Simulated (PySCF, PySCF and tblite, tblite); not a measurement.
# C₃H₃ClN₂: a path driven as a shift of bonds, and NMR exchange

The task here is to estimate one member of a computed series from the others.

Computed with tblite 0.8.0 (tight binding) and PySCF 2.14.0 (DFT, with response routines of our own); each step states its level. Atoms count from 0 throughout.

### The molecule as given

9 atoms, charge 0, multiplicity 1; geometry from: force field or distance geometry start.

Bonds of the start (Å): C1–C2 1.39, C1–C5 1.38, C2–H6 1.09, C2–N3 1.34, C5–H8 1.08, Cl0–C1 1.70, N3–N4 1.36, N4–C5 1.35, N4–H7 1.01.

Set-up of the first run:

Job settings and geometry (Å):

```
{"job": {"xc": "GFN2-xTB", "basis": "xTB", "kind": "relax"}, "charge": 0, "multiplicity": 1}
Cl     0.042000     1.337900     2.121000
C     -0.184100     0.438900     0.701900
C     -0.129400     0.909200    -0.606100
N     -0.345700    -0.050500    -1.514900
N     -0.517900    -1.156900    -0.739300
C     -0.431100    -0.910800     0.590200
H      0.032500     1.926500    -0.960500
H     -0.686400    -2.034900    -1.209100
H     -0.537700    -1.699700     1.324800
```

On the command line:

```bash
> OMP_NUM_THREADS=1 python ens_run.py task.json out
```

This one command runs the whole study; its stages follow in the order run.

Steps of the session up to this table: GFN2-xTB relaxation, start minimum; Relaxed scan, to the middle; Relaxed scan, from the middle, back; Relaxed scan, from the middle, on; Nudged elastic band, leg 1; Saddle search, leg 1; DFT refinement, start: B3LYP-D3(BJ)/def2-SVP; Shieldings, start: PBE0/pcSseg-1; Shieldings, saddle of leg 1: PBE0/pcSseg-1; Barriers, rates and exchange; Shieldings, start: PBE0/pcSseg-1 in cyclohexane; Single-point energy, saddle of leg 1: PBE0/pcSseg-1 in cyclohexane; Second level: PBE0/pcSseg-1 + D3(BJ), IEF-PCM cyclohexane; Single-point energy, saddle of leg 1: PBE0/pcSseg-1; Second level: PBE0/pcSseg-1.

One table of the session follows, with a row left open; its other results are not shown here.

Barriers by level (kcal/mol; entropies in cal/(mol K)). Zero-point and thermal terms come from xTB in every row. ΔG‡ leaves symmetry out; the rate counts equivalent paths (a factor of 2); effective ΔG‡, where given, is the barrier that would give that rate by Eyring's equation alone:

| level | ΔE‡ | with zero-point | ΔH‡ | ΔG‡ (298 K) | k at 298 K (1/s) |
| --- | --- | --- | --- | --- | --- |
| GFN2-xTB | 45.59 | 41.52 | 41.49 | 41.53 | 4.5e-18 |
| B3LYP-D3(BJ)/def2-SVP | ? | ? | ? | ? | ? |
| PBE0/pcSseg-1 + D3(BJ) | 50.68 | 46.62 | 46.58 | 46.62 | 8.3e-22 |
| PBE0/pcSseg-1 | 50.65 | 46.59 | 46.55 | 46.59 | 8.7e-22 |

Q: Estimate the row for B3LYP-D3(BJ)/def2-SVP from the others.

As computed: ΔE‡: 51.62; with zero-point: 47.55; ΔH‡: 47.52; ΔG‡ (298 K): 47.56; k at 298 K (1/s): 1.7e-22. In the column «ΔE‡» it is the highest.

Caveats from the session: The moving atom is hydrogen and the barrier is narrow, so tunnelling, which is left out, should speed the exchange.

Time and hardware: inputs of 9 atoms, wall time on one thread of Arm Neoverse V1. PBE0/pcSseg-1 NMR shielding in PySCF (4 runs), 7.3 to 7.6 s each. The times give a sense of scale. The hosts were shared with other jobs.
